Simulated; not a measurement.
Program: an electronic-structure code.

Input:

```yaml
crystal:
  periodic: [false, false, false]
  atoms:
    - { symbol: Si, position_ang: [-0.042616, 0.013086, -0.052205] }
    - { symbol: O, position_ang: [0.000415, -0.266934, 1.682356] }
    - { symbol: H, position_ang: [-0.837202, -0.30332, 2.196614] }
    - { symbol: C, position_ang: [1.780968, 0.001896, -0.617458] }
    - { symbol: H, position_ang: [2.24873, -0.969502, -0.39259] }
    - { symbol: H, position_ang: [1.846255, 0.179834, -1.704232] }
    - { symbol: H, position_ang: [2.349992, 0.789327, -0.098629] }
    - { symbol: H, position_ang: [-0.697228, 1.346885, -0.381407] }
    - { symbol: H, position_ang: [-0.832414, -1.072671, -0.768649] }
basis:
  gaussian: { orbitals: "6-31G" }
hamiltonian:
  xc: blyp
md:
  timestep: 0.5
  n_steps: 25
  ensemble: nvt_langevin
  temperature: 30000.0
  initial_velocities: maxwell_boltzmann
  seed: 27243
  friction: 0.05
```

Command:

```bash
$ dft run input.yaml --threads 1 --pin off --max-ram 2048MiB --backend cpu --events-out ev --progress --plain --runs-dir out
```

Is this a sound run?

The starting temperature is far beyond what bonds survive. The program accepted the input, but its numbers aren't properties of this system. All steps were run.

```
md step     0: t =     0.00 fs  T = 26666.7 K  F+E_penalty+E_count = -11056.69257518 eV  E_kin = 31.022400 eV  (23 SCF iters)
md step     1: t =     0.50 fs  T = 26711.9 K  F+E_penalty+E_count = -11056.27049474 eV  E_kin = 31.075025 eV  (26 SCF iters)
md step     2: t =     1.00 fs  T = 23924.0 K  F+E_penalty+E_count = -11055.05627653 eV  E_kin = 27.831789 eV  (25 SCF iters)
md step     3: t =     1.50 fs  T = 22808.6 K  F+E_penalty+E_count = -11053.51921168 eV  E_kin = 26.534185 eV  (26 SCF iters)
md step     4: t =     2.00 fs  T = 22796.1 K  F+E_penalty+E_count = -11051.92755102 eV  E_kin = 26.519609 eV  (27 SCF iters)
md step     5: t =     2.50 fs  T = 19160.2 K  F+E_penalty+E_count = -11049.92167060 eV  E_kin = 22.289850 eV  (27 SCF iters)
md step     6: t =     3.00 fs  T = 16053.8 K  F+E_penalty+E_count = -11048.00678476 eV  E_kin = 18.676073 eV  (28 SCF iters)
md step     7: t =     3.50 fs  T = 13137.7 K  F+E_penalty+E_count = -11046.88395687 eV  E_kin = 15.283625 eV  (30 SCF iters)
md step     8: t =     4.00 fs  T = 13179.1 K  F+E_penalty+E_count = -11046.35039658 eV  E_kin = 15.331784 eV  (30 SCF iters)
md step     9: t =     4.50 fs  T = 15104.3 K  F+E_penalty+E_count = -11046.06430481 eV  E_kin = 17.571472 eV  (32 SCF iters)
md step    10: t =     5.00 fs  T = 17137.2 K  F+E_penalty+E_count = -11045.75438217 eV  E_kin = 19.936422 eV  (32 SCF iters)
md step    11: t =     5.50 fs  T = 17566.6 K  F+E_penalty+E_count = -11045.40024929 eV  E_kin = 20.435874 eV  (35 SCF iters)
md step    12: t =     6.00 fs  T = 18384.5 K  F+E_penalty+E_count = -11044.91547889 eV  E_kin = 21.387395 eV  (42 SCF iters)
md step    13: t =     6.50 fs  T = 15697.3 K  F+E_penalty+E_count = -11044.47820640 eV  E_kin = 18.261252 eV  (42 SCF iters)
md step    14: t =     7.00 fs  T = 16851.1 K  F+E_penalty+E_count = -11044.34130061 eV  E_kin = 19.603606 eV  (119 SCF iters)
md step    15: t =     7.50 fs  T = 18766.1 K  F+E_penalty+E_count = -11044.25844311 eV  E_kin = 21.831374 eV  (34 SCF iters)
md step    16: t =     8.00 fs  T = 15395.4 K  F+E_penalty+E_count = -11044.09155277 eV  E_kin = 17.910049 eV  (34 SCF iters)
md step    17: t =     8.50 fs  T = 14531.4 K  F+E_penalty+E_count = -11043.99622729 eV  E_kin = 16.904981 eV  (36 SCF iters)
md step    18: t =     9.00 fs  T = 18337.7 K  F+E_penalty+E_count = -11044.03001136 eV  E_kin = 21.333032 eV  (36 SCF iters)
md step    19: t =     9.50 fs  T = 21209.2 K  F+E_penalty+E_count = -11044.14518385 eV  E_kin = 24.673561 eV  (35 SCF iters)
md step    20: t =    10.00 fs  T = 23446.9 K  F+E_penalty+E_count = -11044.36218005 eV  E_kin = 27.276685 eV  (36 SCF iters)
md step    21: t =    10.50 fs  T = 21727.0 K  F+E_penalty+E_count = -11044.65634869 eV  E_kin = 25.275943 eV  (37 SCF iters)
md step    22: t =    11.00 fs  T = 23548.0 K  F+E_penalty+E_count = -11045.00691511 eV  E_kin = 27.394369 eV  (36 SCF iters)
md step    23: t =    11.50 fs  T = 24671.2 K  F+E_penalty+E_count = -11045.45380821 eV  E_kin = 28.701045 eV  (35 SCF iters)
md step    24: t =    12.00 fs  T = 21908.7 K  F+E_penalty+E_count = -11045.97258060 eV  E_kin = 25.487236 eV  (34 SCF iters)
md step    25: t =    12.50 fs  T = 23256.5 K  F+E_penalty+E_count = -11046.54181377 eV  E_kin = 27.055212 eV  (100 SCF iters)
Total energy: -11046.54213773 eV, -405.9529359463 hartree
Atom 0 at    -0.429896    -0.294996     0.033303 Å, force     1.303887    -1.635568     0.471752 eV/Å
Atom 1 at     0.698558    -0.596802     1.547926 Å, force    -1.411554     0.678338    -1.093941 eV/Å
Atom 2 at     0.750038    -1.536929     1.808672 Å, force     0.336182    -0.807480     0.334397 eV/Å
Atom 3 at     1.885494     0.360436    -0.562498 Å, force     1.327283     0.885774    -0.079231 eV/Å
Atom 4 at     2.792821     1.020836    -0.458060 Å, force     0.426089    -1.463853     0.239320 eV/Å
Atom 5 at     2.109896    -0.892782    -0.769309 Å, force    -1.332606     4.247436     0.329644 eV/Å
Atom 6 at     1.240167     1.416826    -0.403503 Å, force    -0.044575    -3.231562    -1.150778 eV/Å
Atom 7 at    -2.886434     2.298315     1.231559 Å, force     0.097156    -0.099519    -0.085203 eV/Å
Atom 8 at     0.108903    -1.916883    -1.057456 Å, force    -0.701861     1.426434     1.034039 eV/Å
Dipole moment:     0.625156    -0.345667    -0.211052 e Å
```

The BLYP/6-31G dynamics run behind this (9 atoms in its input) needed 42 s of wall time on one thread of Arm Neoverse V2, with a peak memory of 0.085 GiB. The host was shared, so the time is rough. The program was a development build.
